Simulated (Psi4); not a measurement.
**CH5Al (SMILES [CH3][AlH2]), step by step**

Wanted: a geometry optimisation (PBE0-D4/6-31G), then vibrational wavenumbers, then a single-point energy (MP2/def2-TZVPP) of CH5Al. The job is set up through a Python script.

Program for the calculation: Psi4 1.11.

## Step 1: The structure to begin with

The species is CH5Al (7 atoms), typed as a singlet with charge 0. SMILES: `[CH3][AlH2]`. Geometry: relaxed at PBE0-D4/def2-TZVP. The run starts from this shape.

Bond lengths: C1–Al2 1.950 Å, C1–H3 1.093 Å, C1–H4 1.097 Å, C1–H5 1.093 Å, Al2–H6 1.590 Å, Al2–H7 1.590 Å. Angles: C1–Al2–H6 120.6°, C1–Al2–H7 120.6°, Al2–C1–H3 112.6°, Al2–C1–H4 109.5°, Al2–C1–H5 112.5°, H6–Al2–H7 118.8°, H3–C1–H4 106.7°, H3–C1–H5 108.6°, H4–C1–H5 106.6°.

## Step 2: A geometry optimisation at PBE0-D4/6-31G (density fitting) (run 1)

Input file run.py:

```python
import psi4

psi4.set_memory('1600 MB')
psi4.set_num_threads(1)
psi4.set_output_file('ch5al.out', False)

mol = psi4.geometry("""
0 1
C
Al 1 1.950391
H 1 1.092908 2 112.60892
H 1 1.097108 3 106.67039 2 -120.17335
H 1 1.09311 3 108.56039 4 -114.54577
H 2 1.590162 1 120.64561 3 -28.39761
H 2 1.590205 6 118.76014 1 178.69537
symmetry c1
""")

options = {'basis': '6-31G', 'geom_maxiter': 60}
psi4.set_options(options)

e = psi4.optimize("pbe0-d4")
print(f'pbe0-d4 energy: {e:.10f} Eh')
mol.save_xyz_file('final.xyz', False)
for k, v in sorted(psi4.core.scalar_variables().items()):
    print(f'{k:45s} {v:18.10f}')
```

Command:

```
python run.py
```

ch5al.out:

```text
Psi4 1.11 release

gradient() will perform analytic gradient computation.

   => Loading Basis Set <=

    Name: 6-31G
    Role: ORBITAL
    Keyword: BASIS

   => PBE0-D4(BJ,EEQ)ATM: Empirical Dispersion <=

        a1 =       0.400856
        a2 =       5.029288
       alp =      16.000000
        s6 =       1.000000
        s8 =       1.200655
        s9 =       1.000000
        ga =       3.000000
        gc =       2.000000
        wf =       6.000000

[... 209 lines left out ...]
    One-Electron Energy =                -491.6146326766331640
[... 316 lines left out ...]
    Empirical Dispersion Energy =          -0.0023848246581567
[... 268 lines left out ...]
 Dipole X            :         -0.0268711            0.0451539            0.0182829
[... 304 lines left out ...]
    Weights Tolerance      =       1.00E-15
[... 331 lines left out ...]
	  Convergence Criteria     1.00e-06 *    3.00e-04 *             o    1.20e-03 *             o
[... 15 lines left out ...]
    Final optimized geometry and variables:
    Molecular point group: c1
    Full point group: C1

    Geometry (in Angstrom), charge = 0, multiplicity = 1:

    C
    AL            1    1.972699
    H             1    1.095764      2  111.795678
    H             1    1.099892      3  107.162414      2 -120.592696
    H             1    1.095874      3  108.823518      4 -115.504896
    H             2    1.614531      1  120.939718      3  -28.604755
    H             2    1.614553      6  118.178279      1  179.107462

[set-up sections that repeat, and orbital energies of the middle runs, are left out above]
```

On the terminal:

```text
Optimizer: Optimization complete!
pbe0-d4 energy: -283.3120314400 Eh
CURRENT ENERGY                                   -283.3120314400
CURRENT REFERENCE ENERGY                         -283.3120314400
DD SOLVATION ENERGY                                 0.0000000000
DFT FUNCTIONAL TOTAL ENERGY                      -283.3096475967
DFT TOTAL ENERGY                                 -283.3120314400
DFT VV10 ENERGY                                     0.0000000000
DFT XC ENERGY                                     -19.4678020204
DISPERSION CORRECTION ENERGY                       -0.0023838432
GRID ELECTRONS ALPHA                               11.9999955924
GRID ELECTRONS BETA                                11.9999955924
GRID ELECTRONS TOTAL                               23.9999911847
NUCLEAR REPULSION ENERGY                           50.1250951444
ONE-ELECTRON ENERGY                              -490.6049710657
OPTIMIZATION ITERATIONS                             5.0000000000
PBE0-D4(BJ,EEQ)ATM DISPERSION CORRECTION ENERGY      -0.0023838432
PCM POLARIZATION ENERGY                             0.0000000000
PE ENERGY                                           0.0000000000
SCF ITERATION ENERGY                             -283.3120314400
SCF ITERATIONS                                      6.0000000000
SCF TOTAL ENERGY                                 -283.3120314400
TWO-ELECTRON ENERGY                               176.6380303450
XC GRID RADIAL POINTS                              75.0000000000
XC GRID SPHERICAL POINTS                          302.0000000000
XC GRID TOTAL POINTS                           152814.0000000000
```

Wall time 23 s (1 thread of Intel Xeon Platinum 8375C at 2.90GHz (Ice Lake), shared host); peak memory 0.38 GiB.

Steps, from the record of the run:

```csv
step,energy from the first frame kept (eV),largest force (eV/Å)
0,0.0000,0.3213
1,-0.0120,0.1036
2,-0.0122,0.0500
3,-0.0121,0.0891
4,-0.0124,0.0081
```

After the run. Bond lengths: C1–Al2 1.973 Å, C1–H3 1.096 Å, C1–H4 1.100 Å, C1–H5 1.096 Å, Al2–H6 1.615 Å, Al2–H7 1.615 Å. Angles: C1–Al2–H6 120.9°, C1–Al2–H7 120.9°, Al2–C1–H3 111.8°, Al2–C1–H4 110.0°, Al2–C1–H5 111.7°, H6–Al2–H7 118.2°, H3–C1–H4 107.2°, H3–C1–H5 108.8°, H4–C1–H5 107.1°.

## Step 3: Vibrational wavenumbers at PBE0-D4/6-31G (density fitting) (run 2)

Input file job.py:

```python
import psi4

psi4.set_memory('1600 MB')
psi4.set_num_threads(1)
psi4.set_output_file('psi4.out', False)

molecule = psi4.geometry("""
0 1
C     -0.457128    -0.707209    -0.362311
Al     0.565840     0.783549     0.426813
H     -1.068179    -1.222900     0.386942
H     -1.142429    -0.326312    -1.133701
H      0.199604    -1.438397    -0.847086
H      0.014849     1.574479     1.722015
H      1.966881     1.260238    -0.218658
symmetry c1
""")

psi4.set_options({
    't': 600.0,
    'rotational_symmetry_number': 1,
})

result, w = psi4.frequency('pbe0-d4/6-31G', return_wfn=True)
print(f'total energy {result:.8f} hartree = {result * 27.211386:.5f} eV')
print('wavenumbers / cm^-1:', w.frequencies().np.round(1))
```

Command:

```
python job.py
```

psi4.out:

```text
Psi4 1.11 release

         ----------------------------------------------------------
                                   FINDIF
         ----------------------------------------------------------

[... 850 lines left out ...]
   @DF-RKS iter   6:  -283.31203059692302   -9.15285e-08   2.09442e-06 DIIS
[... 1178 lines left out ...]
   @DF-RKS iter   3:  -283.31140345070395   -2.63009e-01   7.87731e-04 DIIS/ADIIS
[... 1146 lines left out ...]
   @DF-RKS iter   2:  -283.04842019827765    7.36071e-02   2.01900e-02 DIIS/ADIIS
[... 1149 lines left out ...]
   @DF-RKS iter   4:  -283.31201845782698   -6.12742e-04   1.06023e-04 DIIS/ADIIS
[... 1248 lines left out ...]
    Translational S                         40.746 [cal/(mol K)]      170.483 [J/(mol K)]       0.06493368 [mEh/K] (mol. weight = 44.0207 [u], P = 101325.00 [Pa])
[... 58 lines left out ...]
[set-up sections that repeat, and orbital energies of the middle runs, are left out above]
```

Standard output:

```text
Warning: thermodynamics relations excluded imaginary frequencies: ['16.3784i']
Warning: used thermodynamics relations inappropriate for low-frequency modes: ['407.4981' '498.6755']
total energy -283.31203144 hartree = -7709.31305 eV
wavenumbers / cm^-1: [ -16.4  407.5  498.7  629.2  764.4  770.9  819.2 1312.  1498.3 1501.1
 1857.4 1867.5 3053.5 3143.  3173.3]
```

Run time: 2.4 min. Hardware: 1 thread of Intel Xeon Platinum 8375C at 2.90GHz (Ice Lake), shared host; peak memory 0.37 GiB.

## Step 4: The energy at MP2/def2-TZVPP (density fitting, density fitting for correlation) (run 3)

Input file job.py:

```python
import psi4

psi4.set_memory(1600000000)
psi4.set_num_threads(1)
psi4.core.set_output_file('output.dat', False)

geom = psi4.geometry("""
0 1
C     -0.457128    -0.707209    -0.362311
Al     0.565840     0.783549     0.426813
H     -1.068179    -1.222900     0.386942
H     -1.142429    -0.326312    -1.133701
H      0.199604    -1.438397    -0.847086
H      0.014849     1.574479     1.722015
H      1.966881     1.260238    -0.218658
symmetry c1
""")

psi4.set_options(dict(num_frozen_docc=6))

result, w = psi4.energy("mp2/def2-TZVPP", return_wfn=True)
print(f'total energy {result:.8f} hartree = {result * 27.211386:.5f} eV')
```

Command:

```
python job.py
```

output.dat:

```text
SCF Algorithm Type (re)set to DF.

   => Loading Basis Set <=

    Name: DEF2-TZVPP
    Role: ORBITAL
    Keyword: BASIS

         ---------------------------------------------------------
                                   SCF
                              RHF Reference
                        1 Threads,   1525 MiB Core
         ---------------------------------------------------------

  ==> Geometry <==

    Molecular point group: c1
    Full point group: C1

    Geometry (in Angstrom), charge = 0, multiplicity = 1:

[... 98 lines left out ...]
   @DF-RHF iter   2:  -282.68587833478614   -7.07156e-02   1.28804e-03 DIIS/ADIIS
[... 6 lines left out ...]
   @DF-RHF iter   9:  -282.70425265409943   -2.09184e-10   1.96946e-08 DIIS
[... 35 lines left out ...]
    Two-Electron Energy =                 157.8325683668462602
[... 63 lines left out ...]
	 Same-Spin Energy          =      -0.0457205800847548 [Eh]
[... 11 lines left out ...]
	 SCS Total Energy          =    -282.9884080120297085 [Eh]
[... 2 lines left out ...]
	total time  =          0 seconds =       0.00 minutes
```

The script printed:

```text
total energy -282.97406920 hartree = -7700.11663 eV
```

It took 2.7 s on 1 thread of Intel Xeon Platinum 8375C at 2.90GHz (Ice Lake), shared host; peak memory 0.25 GiB.

## Step 5: Summary of results

| quantity | value |
| --- | --- |
| run 1, PBE0-D4/6-31G: total energy at the end | -283.31203 Eh |
| run 1, PBE0-D4/6-31G: dipole moment | 0.82 D |
| run 1, PBE0-D4/6-31G: HOMO energy | -8.01 eV |
| run 1, PBE0-D4/6-31G: LUMO energy | -1.38 eV |
| run 1, PBE0-D4/6-31G: HOMO–LUMO gap | 6.63 eV |
| run 1, PBE0-D4/6-31G: dispersion energy | -6.26 kJ/mol |
| run 2, PBE0-D4/6-31G: lowest harmonic wavenumber | 16i cm⁻¹ (imaginary) |
| run 2, PBE0-D4/6-31G: highest harmonic wavenumber | 3173 cm⁻¹ |
| run 3, MP2/def2-TZVPP: total energy | -282.97407 Eh |
| run 3, MP2/def2-TZVPP: HOMO energy (Hartree–Fock orbitals) | -11.10 eV |
| run 3, MP2/def2-TZVPP: LUMO energy (Hartree–Fock orbitals) | 1.30 eV |
| run 3, MP2/def2-TZVPP: HOMO–LUMO gap (Hartree–Fock orbitals) | 12.40 eV |
| run 3, MP2/def2-TZVPP: correlation energy (6 core orbitals frozen) | -269.8 mEh |

What this shows: The optimisation (run 1, PBE0-D4/6-31G) took 5 steps and changed the energy by -0.012 eV. 1 mode is imaginary (lowest 16i cm⁻¹); so small a value may be numerical noise or a very soft motion.
